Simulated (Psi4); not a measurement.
**C3HN (cyanoacetylene) at MP3/def2-SVPD**

What is the vertical singlet–triplet gap of C3HN (cyanoacetylene) at MP3/def2-SVPD? 

Program for the calculation: Psi4 1.11.

## 1. The system as given

C3HN has 5 atoms, charge 0, and is taken as a singlet. SMILES: `C#CC#N`. The coordinates come from a PBE0-D4/def2-TZVP relaxation.

Bond lengths: C1–C2 1.201 Å, C2–C3 1.369 Å, C3–N4 1.154 Å, C1–H5 1.066 Å. Angles: C1–C2–C3 180.0°, C2–C3–N4 180.0°, C2–C1–H5 179.9°.

## 2. The energy at MP3/def2-SVPD

Input file c3hn.xyz:

```xyz
5
C3HN
C     -0.137800     1.253000     0.148800
C     -0.000300     0.068900     0.002100
C      0.157500    -1.280600    -0.165000
N      0.291100    -2.418400    -0.305600
H     -0.260600     2.303500     0.278300
```

Input file run_ase.py:

```python
import numpy as np
from ase.calculators.psi4 import Psi4
from ase.io import read

atoms = read('c3hn.xyz')
calc = Psi4(atoms=atoms, method='mp3', basis='def2-SVPD', memory='1600MB', num_threads=1, charge=0, multiplicity=1, label='c3hn', reference='rhf')
calc.psi4.set_options({'puream': True, 'e_convergence': 1e-09, 'd_convergence': 1e-08, 'scf_type': 'pk', 'num_frozen_docc': 4, 'mp_type': 'conv'})
atoms.calc = calc

print(f'energy: {atoms.get_potential_energy():.6f} eV')
```

Started as:

```bash
$ python run_ase.py
```

c3hn.dat:

```text
[...]
  Running in c1 symmetry.
[...]
  Nuclear repulsion =   77.250015080974137
[...]
  Multiplicity = 1
[...]
  Nalpha       = 13
  Nbeta        = 13
[...]
    Number of basis functions: 88
[...]
   @RHF iter   1:  -168.35963653992201   -1.13185e+00   3.74122e-03 ADIIS/DIIS
[...]
   @RHF iter  11:  -168.41942066036466   -3.83693e-12   3.27432e-09 DIIS
[...]
    Orbital Energies [Eh]
    ---------------------
    Doubly Occupied:
       1A    -15.609222     2A    -11.317589     3A    -11.308863
       4A    -11.303324     5A     -1.238301     6A     -1.087485
       7A     -0.905489     8A     -0.755874     9A     -0.586493
      10A     -0.551965    11A     -0.551965    12A     -0.431648
      13A     -0.431648
[...]
  @RHF Final Energy:  -168.41942066036466
   => Energetics <=
    Nuclear Repulsion Energy =             77.2500150809741370
    One-Electron Energy =                -379.1791413497166445
    Two-Electron Energy =                 133.5097056083778284
    Total Energy =                       -168.4194206603646649
[...]
 Multipole Moments:
 ------------------------------------------------------------------------------------
     Multipole            Electronic (a.u.)      Nuclear  (a.u.)        Total (a.u.)
 ------------------------------------------------------------------------------------
 L = 1.  Multiply by 2.5417464519 to convert [e a0] to [Debye]
 Dipole X            :          0.1303413           -0.3192847           -0.1889434
 Dipole Y            :         -1.1207497            2.7353105            1.6145608
 Dipole Z            :         -0.1386227            0.3381480            0.1995253
 Magnitude           :                                                    1.6377779
[...]
	SCS-MP2 Total Energy (a.u.)        :  -168.95034155855009
	SOS-MP2 Total Energy (a.u.)        :  -168.94223284652691
[...]
	SOS-PI-MP2 Total Energy (a.u.)     :  -168.98244916853940
[...]
	MP2 Total Energy (a.u.)            :  -168.96655898259647
[...]
	SCS-MP3 Total Energy (a.u.)        :  -168.95030797934061
[...]
	MP3 Total Energy (a.u.)            :  -168.96642466575850
[...]
```

The script printed:

```text
energy: -4597.810607 eV
```

Wall time 10 s (1 thread of AMD EPYC 7R43 (Zen 3), shared host); peak memory 0.66 GiB.

## 3. The triplet

Input file calc.inp:

```
memory 1.6 GB

molecule system {
  0 3
  C     -0.137800     1.253000     0.148800
  C     -0.000300     0.068900     0.002100
  C      0.157500    -1.280600    -0.165000
  N      0.291100    -2.418400    -0.305600
  H     -0.260600     2.303500     0.278300
  symmetry c1
  no_reorient
  no_com
}

set reference uhf
set puream true
set e_convergence 1e-09
set d_convergence 1e-08
set scf_type pk
set num_frozen_docc 4
set maxiter 100
set mp_type conv

energy("mp3/def2-SVPD")
print_variables()
```

Started as:

```bash
$ psi4 -i calc.inp -o calc.out -n 1
```

calc.out:

```text
[...]
  Running in c1 symmetry.
[...]
  Nuclear repulsion =   77.250015080974151
[...]
  Multiplicity = 3
[...]
  Nalpha       = 14
  Nbeta        = 12
[...]
    Number of basis functions: 88
[...]
   @UHF iter   1:  -168.18537730449532   -9.57592e-01   3.39949e-03 ADIIS/DIIS
[...]
   @UHF iter  28:  -168.27535873327861   -1.41540e-11   7.34443e-09 DIIS
[...]
   @S^2 Observed:                2.165821706E+00
[...]
    Orbital Energies [Eh]
    ---------------------
    Alpha Occupied:
       1A    -15.603437     2A    -11.331597     3A    -11.313407
       4A    -11.288763     5A     -1.257616     6A     -1.152155
       7A     -0.919915     8A     -0.768244     9A     -0.640262
      10A     -0.600332    11A     -0.559016    12A     -0.547265
      13A     -0.465417    14A     -0.277435
    Alpha Virtual:
      15A      0.073639    16A      0.079535    17A      0.114995
      18A      0.171348    19A      0.222567    20A      0.244172
      21A      0.262260    22A      0.289411    23A      0.289502
      24A      0.306573    25A      0.333006    26A      0.334924
[...]
  @UHF Final Energy:  -168.27535873327861
   => Energetics <=
    Nuclear Repulsion Energy =             77.2500150809741513
    One-Electron Energy =                -378.9586435254063872
    Two-Electron Energy =                 133.4332697111536277
    Total Energy =                       -168.2753587332786083
  UHF NO Occupations:
  HONO-2 :   12  A 1.9552303
  HONO-1 :   13  A 1.0000000
[...]
 Multipole Moments:
 ------------------------------------------------------------------------------------
     Multipole            Electronic (a.u.)      Nuclear  (a.u.)        Total (a.u.)
 ------------------------------------------------------------------------------------
 L = 1.  Multiply by 2.5417464519 to convert [e a0] to [Debye]
 Dipole X            :         -3.7767016            3.5781964           -0.1985052
 Dipole Y            :         28.8652929          -27.1695374            1.6957555
 Dipole Z            :          3.8859976           -3.6764622            0.2095354
 Magnitude           :                                                    1.7201443
[...]
	SCS-MP2 Total Energy (a.u.)        :  -168.73399911338907
	SOS-MP2 Total Energy (a.u.)        :  -168.72651913145370
[...]
	SOS-PI-MP2 Total Energy (a.u.)     :  -168.76122377746717
[...]
	MP2 Total Energy (a.u.)            :  -168.74895907725983
[...]
	SCS-MP3 Total Energy (a.u.)        :  -168.74021914545523
[...]
	MP3 Total Energy (a.u.)            :  -168.77383920552438
[...]
```

Run time: 23 s. Hardware: 1 thread of AMD EPYC 7R43 (Zen 3), shared host; peak memory 0.73 GiB.

## 4. Summary of results

At MP3/def2-SVPD, 4 core orbitals frozen:

| quantity | value |
| --- | --- |
| singlet: total energy | -168.96642 Eh |
| singlet: HOMO energy (Hartree–Fock orbitals) | -11.75 eV |
| singlet: LUMO energy (Hartree–Fock orbitals) | 2.20 eV |
| singlet: HOMO–LUMO gap (Hartree–Fock orbitals) | 13.95 eV |
| singlet: correlation energy (4 core orbitals frozen) | -547.0 mEh |
| triplet: total energy | -168.77384 Eh |
| triplet: HOMO energy (Hartree–Fock orbitals) (highest over α and β) | -7.55 eV |
| triplet: LUMO energy (Hartree–Fock orbitals) (lowest over α and β) | -1.01 eV |
| triplet: correlation energy (4 core orbitals frozen) | -498.5 mEh |
| triplet: ⟨S²⟩ of the reference determinant | 2.166 |
| vertical energy of the triplet above the singlet | 5.241 eV |

In words: At this shape the triplet lies 5.24 eV (506 kJ/mol) above the singlet. ⟨S²⟩ (triplet) is 2.17 where a pure triplet has 2.00: the reference is spin-contaminated.
